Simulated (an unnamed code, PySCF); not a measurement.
Molecule: CHO (charge 0, doublet). It need not be the lowest isomer of its formula. 
Structure (B3LYP-D3(BJ)/def2-TZVP (unnamed code) minimum search):
```
C
O 1 1.1718
H 1 1.1249 2 124.43
```
Charge 0, spin multiplicity 2.

Total electronic energies in hartree. Cores are frozen in the correlated levels unless marked. UHF or UKS for open shells. Spin-orbit coupling is left out. No relativistic terms. CBS(X,Y): correlation extrapolated as X^-3; Hartree-Fock from the larger set. The bracket is a focal-point correction in the basis named.

```csv
level,program,energy (Eh)
HF/def2-TZVPP,unnamed code,-113.29831
PBE/def2-TZVPD,unnamed code,-113.77605
PBE-D3(BJ)/def2-TZVPD,unnamed code + dftd3,-113.77675
BLYP/def2-TZVPD,unnamed code,-113.88707
BP86-D4/def2-TZVPD,PySCF + dftd4,-113.90488
TPSS-D3(BJ)/def2-TZVPD,PySCF + dftd3,-113.92089
B3LYP-D4/def2-TZVPD,unnamed code + dftd4,-113.90583
PBE0/def2-TZVP,unnamed code,-113.77152
PBE0/def2-QZVPP,unnamed code,-113.77803
BHLYP/def2-TZVPD,unnamed code,-113.84013
M06-2X/def2-TZVPD,PySCF,-113.85084
wB97X-V/def2-TZVPD,unnamed code,(withheld)
MP2/STO-3G,unnamed code,-111.83418
RI-MP2/cc-pVQZ,unnamed code,-113.69562
CCSD/def2-TZVPPD,unnamed code,-113.67307
CCSD/cc-pVQZ,unnamed code,-113.69916
"CCSD/CBS(aug-cc-pVTZ,aug-cc-pVQZ)",unnamed code,-113.7166
"CCSD/CBS(def2-TZVPPD,def2-QZVPPD)",unnamed code,-113.7164
CCSD(T)/def2-QZVPP,unnamed code,-113.71827
"RI-MP2/CBS(aug-cc-pVTZ,aug-cc-pVQZ)+[CCSD(T)-MP2]/aug-cc-pVDZ",unnamed code,-113.7396
"RI-MP2/CBS(aug-cc-pVTZ,aug-cc-pVQZ)+[CCSD(T)-MP2]/aug-cc-pVTZ",unnamed code,-113.7405
"RI-MP2/CBS(def2-TZVPP,def2-QZVPP)+[CCSD(T)-MP2]/def2-TZVPP",unnamed code,-113.7401
"CCSD(T)/CBS(aug-cc-pVTZ,aug-cc-pVQZ)",unnamed code,-113.7364
```

Problem. Fill in the missing entries.

Solution. 
- wB97X-V/def2-TZVPD, energy (Eh): -113.86123
